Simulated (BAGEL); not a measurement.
**PNH4 (SMILES N=[PH3]): levels of theory compared**

Aim: a comparison of 4 runs (B3LYP/6-31G*, B3LYP/aug-cc-pVDZ, PBE0/aug-cc-pVDZ, RI-MP2/aug-cc-pVDZ) of PNH4. 

Program for the calculation: BAGEL 1.2.2.

### 1 The molecule

PNH4: 6 atoms, total charge 0, spin state singlet. As SMILES, `N=[PH3]`. The coordinates come from a GFN2-xTB relaxation.

Bond lengths: N1–P2 1.541 Å, N1–H3 1.008 Å, P2–H4 1.400 Å, P2–H5 1.400 Å, P2–H6 1.376 Å. Angles: N1–P2–H4 122.7°, N1–P2–H5 122.7°, N1–P2–H6 107.3°, P2–N1–H3 115.5°, H4–P2–H5 97.9°, H4–P2–H6 101.3°, H5–P2–H6 101.2°.

### 2 A single-point energy at B3LYP/6-31G(d) (density fitting with qzvpp-jkfit, spherical functions) (run 1)

The input, input.json:

```json
{ "bagel" : [

{
  "title" : "molecule",
  "basis" : "6-31gs.json",
  "df_basis" : "qzvpp-jkfit",
  "angstrom" : true,
  "geometry" : [
    { "atom" : "N", "xyz" : [       0.614450,      -0.712610,       0.868100 ] },
    { "atom" : "P", "xyz" : [      -0.156770,       0.225050,      -0.081540 ] },
    { "atom" : "H", "xyz" : [       1.035260,      -1.519270,       0.433750 ] },
    { "atom" : "H", "xyz" : [      -1.299680,      -0.179570,      -0.781270 ] },
    { "atom" : "H", "xyz" : [       0.465280,       0.930830,      -1.118320 ] },
    { "atom" : "H", "xyz" : [      -0.658550,       1.255570,       0.679280 ] }
  ]
},

{
  "title" : "ks",
  "xc_func" : "b3lyp"
},

{
  "title" : "print",
  "file" : "orbitals.molden",
  "orbitals" : true
}

]}
```

The basis set 6-31G* is read from a file made from the Basis Set Exchange's data (not shown).

Command:

```sh
$ BAGEL_NUM_THREADS=1 BAGEL input.json > input.out
```

The log of the run:

```text
* using 1 threads per process

  ===============================================================
  ===============================================================

  *** Geometry ***

  { "atom" : "N", "xyz" : [      1.161142,     -1.346638,      1.640471 ] },
  { "atom" : "P", "xyz" : [     -0.296252,      0.425283,     -0.154088 ] },
  { "atom" : "H", "xyz" : [      1.956358,     -2.871004,      0.819669 ] },
  { "atom" : "H", "xyz" : [     -2.456039,     -0.339338,     -1.476386 ] },
  { "atom" : "H", "xyz" : [      0.879252,      1.759014,     -2.113319 ] },
  { "atom" : "H", "xyz" : [     -1.244479,      2.372683,      1.283653 ] },

  Number of auxiliary basis functions:      277

  Since a DF basis is specified, we compute 2- and 3-index integrals:
    o Being stored without compression. Storage requirement is 0.004 GB

  Number of basis functions:       40
  Number of electrons      :       26

    * METHOD: MOLECULE                             0.05

  *** Kohn-Sham DFT ***

    * Removing 8642 points whose weight is below 1.00e-10
    * Grid points: 80794

  === Nuclear Repulsion ===
    66.1910095318

       - DIIS with orbital gradients will be used.

  === KS iteration (b3lyp / 6-31gs.json) ===
      0       -385.88551551          0.18856709           0.11
      1       -388.42992013          0.13597333           0.08
      2       -385.95908921          0.24502939           0.08
      3       -396.24414293          0.11898898           0.08
      4       -397.47449235          0.08342828           0.08
      5       -398.31927040          0.02570211           0.08
      6       -398.39358803          0.01827541           0.08
      7       -398.42886476          0.00905666           0.08
      8       -398.44021129          0.00027673           0.08
      9       -398.44022418          0.00005516           0.08
     10       -398.44022470          0.00001354           0.08
     11       -398.44022473          0.00000224           0.08
     12       -398.44022473          0.00000064           0.08
     13       -398.44022473          0.00000024           0.08
     14       -398.44022473          0.00000004           0.08
     15       -398.44022473          0.00000001           0.08
    * SCF iteration converged.

    * Permanent dipole moment:
           (    0.388077,    -0.312170,     0.989393) a.u.

    * METHOD: KS                                   1.47

    * METHOD: PRINT                                0.00

  ===============================================================
```

Wall time 1.7 s (1 thread of Arm Neoverse V2, shared host); peak memory 0.18 GiB.

### 3 The energy at B3LYP/aug-cc-pVDZ (density fitting with qzvpp-jkfit) (run 2)

The input, input.json:

```json
{ "bagel": [

{
  "title": "molecule",
  "basis": "aug-cc-pvdz.json",
  "df_basis": "qzvpp-jkfit",
  "angstrom": true,
  "geometry": [
    { "atom": "N", "xyz": [       0.614450,      -0.712610,       0.868100 ] },
    { "atom": "P", "xyz": [      -0.156770,       0.225050,      -0.081540 ] },
    { "atom": "H", "xyz": [       1.035260,      -1.519270,       0.433750 ] },
    { "atom": "H", "xyz": [      -1.299680,      -0.179570,      -0.781270 ] },
    { "atom": "H", "xyz": [       0.465280,       0.930830,      -1.118320 ] },
    { "atom": "H", "xyz": [      -0.658550,       1.255570,       0.679280 ] }
  ]
},

{
  "title": "ks",
  "xc_func": "b3lyp"
},

{
  "title": "print",
  "file": "orbitals.molden",
  "orbitals": true
}

]}
```

The basis set aug-cc-pVDZ is read from a file made from the Basis Set Exchange's data (not shown).

Command:

```sh
$ BAGEL_NUM_THREADS=1 BAGEL input.json > input.out
```

The log of the run:

```text
* using 1 threads per process

  ===============================================================
  ===============================================================

  *** Geometry ***

  { "atom" : "N", "xyz" : [      1.161142,     -1.346638,      1.640471 ] },
  { "atom" : "P", "xyz" : [     -0.296252,      0.425283,     -0.154088 ] },
  { "atom" : "H", "xyz" : [      1.956358,     -2.871004,      0.819669 ] },
  { "atom" : "H", "xyz" : [     -2.456039,     -0.339338,     -1.476386 ] },
  { "atom" : "H", "xyz" : [      0.879252,      1.759014,     -2.113319 ] },
  { "atom" : "H", "xyz" : [     -1.244479,      2.372683,      1.283653 ] },

  Number of auxiliary basis functions:      277

  Since a DF basis is specified, we compute 2- and 3-index integrals:
    o Being stored without compression. Storage requirement is 0.016 GB

  Number of basis functions:       86
  Number of electrons      :       26

    * METHOD: MOLECULE                             0.07

  *** Kohn-Sham DFT ***

    * Removing 8642 points whose weight is below 1.00e-10
    * Grid points: 80794

  === Nuclear Repulsion ===
    66.1910095318

       - DIIS with orbital gradients will be used.

  === KS iteration (b3lyp / aug-cc-pvdz.json) ===
      0       -383.89923613          0.08317704           0.20
      1       -384.06883506          0.14810913           0.20
      2       -385.40488431          0.14122712           0.20
      3       -397.06400688          0.06456183           0.22
      4       -397.83305128          0.03805761           0.20
      5       -398.45870975          0.00804230           0.21
      6       -398.45105538          0.00823632           0.21
      7       -398.47379192          0.00285658           0.21
      8       -398.47607690          0.00076766           0.21
      9       -398.47627105          0.00013594           0.21
     10       -398.47627551          0.00000757           0.21
     11       -398.47627553          0.00000222           0.21
     12       -398.47627553          0.00000029           0.21
     13       -398.47627553          0.00000017           0.21
     14       -398.47627553          0.00000003           0.21
     15       -398.47627553          0.00000002           0.21
     16       -398.47627553          0.00000000           0.21
    * SCF iteration converged.

    * Permanent dipole moment:
           (    0.448322,    -0.410980,     0.981847) a.u.

    * METHOD: KS                                   3.82

    * METHOD: PRINT                                0.01

  ===============================================================
```

It took 4.2 s on 1 thread of Arm Neoverse V2, shared host; peak memory 0.32 GiB.

Run 3 isn't shown in full; the table further down has it.

### 4 A single-point energy at RI-MP2/aug-cc-pVDZ (density fitting with qzvpp-jkfit) (run 4)

The input, mp2.json:

```json
{ "bagel" : [

{
  "title" : "molecule",
  "basis" : "aug-cc-pvdz.json",
  "df_basis" : "qzvpp-jkfit",
  "angstrom" : true,
  "geometry" : [
    { "atom" : "N", "xyz" : [       0.614450,      -0.712610,       0.868100 ] },
    { "atom" : "P", "xyz" : [      -0.156770,       0.225050,      -0.081540 ] },
    { "atom" : "H", "xyz" : [       1.035260,      -1.519270,       0.433750 ] },
    { "atom" : "H", "xyz" : [      -1.299680,      -0.179570,      -0.781270 ] },
    { "atom" : "H", "xyz" : [       0.465280,       0.930830,      -1.118320 ] },
    { "atom" : "H", "xyz" : [      -0.658550,       1.255570,       0.679280 ] }
  ]
},

{
  "title" : "hf"
},

{
  "title" : "mp2",
  "ncore" : 6
}

]}
```

The basis set aug-cc-pVDZ is read from a file made from the Basis Set Exchange's data (not shown).

Command:

```sh
$ BAGEL_NUM_THREADS=1 BAGEL mp2.json > mp2.out
```

The log of the run:

```text
* using 1 threads per process

  ===============================================================
  ===============================================================

  *** Geometry ***

  { "atom" : "N", "xyz" : [      1.161142,     -1.346638,      1.640471 ] },
  { "atom" : "P", "xyz" : [     -0.296252,      0.425283,     -0.154088 ] },
  { "atom" : "H", "xyz" : [      1.956358,     -2.871004,      0.819669 ] },
  { "atom" : "H", "xyz" : [     -2.456039,     -0.339338,     -1.476386 ] },
  { "atom" : "H", "xyz" : [      0.879252,      1.759014,     -2.113319 ] },
  { "atom" : "H", "xyz" : [     -1.244479,      2.372683,      1.283653 ] },

  Number of auxiliary basis functions:      277

  Since a DF basis is specified, we compute 2- and 3-index integrals:
    o Being stored without compression. Storage requirement is 0.016 GB

  Number of basis functions:       86
  Number of electrons      :       26

    * METHOD: MOLECULE                             0.07

  *** RHF ***

  === Nuclear Repulsion ===
    66.1910095318

      * DIIS with orbital gradients will be used.

  === RHF iteration (aug-cc-pvdz.json) ===
      0       -397.08969472          0.02877893           0.02
      1       -397.20801731          0.02854481           0.02
      2       -397.45968191          0.00271305           0.02
      3       -397.46278847          0.00046681           0.02
      4       -397.46289623          0.00011706           0.02
      5       -397.46290531          0.00003489           0.02
      6       -397.46290658          0.00001352           0.02
      7       -397.46290677          0.00000535           0.02
      8       -397.46290679          0.00000157           0.02
      9       -397.46290679          0.00000047           0.02
     10       -397.46290679          0.00000013           0.02
     11       -397.46290679          0.00000004           0.02
     12       -397.46290679          0.00000001           0.02
     13       -397.46290679          0.00000001           0.02
    * SCF iteration converged.

    * Permanent dipole moment:
           (    0.523760,    -0.482844,     1.139210) a.u.

    * METHOD: HF                                   0.37

  *** RHF ***

  === Nuclear Repulsion ===
    66.1910095318

      * DIIS with orbital gradients will be used.

  === RHF iteration (aug-cc-pvdz.json) ===
      0       -397.46290679          0.00000000           0.02
    * SCF iteration converged.

    * Permanent dipole moment:
           (    0.523760,    -0.482844,     1.139210) a.u.

  === DF-MP2 calculation ===

    * freezing 6 orbitals
    * 3-index integral transformation done
    * assembly done

      MP2 correlation energy:   -0.3221749213      0.01

      MP2 total energy:       -397.7850817117

    * METHOD: MP2                                  0.06

  ===============================================================
```

It took 0.66 s on 1 thread of Arm Neoverse V2, shared host.

### 5 All runs side by side

```tsv
run	level	frozen core orbitals	energy (Eh)	dipole moment (D)	HOMO energy (eV)	LUMO energy (eV)	wall time
1	B3LYP/6-31G* (density fitting with qzvpp-jkfit, spherical functions)	–	-398.440225	2.82	-6.25	0.63	1.7 s
2	B3LYP/aug-cc-pVDZ (density fitting with qzvpp-jkfit)	–	-398.476276	2.94	-6.55	-0.56	4.2 s
3	PBE0/aug-cc-pVDZ (density fitting with qzvpp-jkfit)	–	-398.259119	2.94	-6.77	-0.29	3.9 s
4	RI-MP2/aug-cc-pVDZ (density fitting with qzvpp-jkfit)	6	-397.785082	–	–	–	0.66 s
```

### 6 What came out

```
                                          quantity          value
                               run 4: total energy  -397.78508 Eh
run 4: correlation energy (6 core orbitals frozen)     -322.2 mEh
```

Over runs 1, 2, 3 the HOMO–LUMO gap runs from 5.99 eV (B3LYP/aug-cc-pVDZ) to 6.88 eV (B3LYP/6-31G*). Totals of different functionals can't be ranked against each other. All runs together took 10 s, the longest 4.2 s.
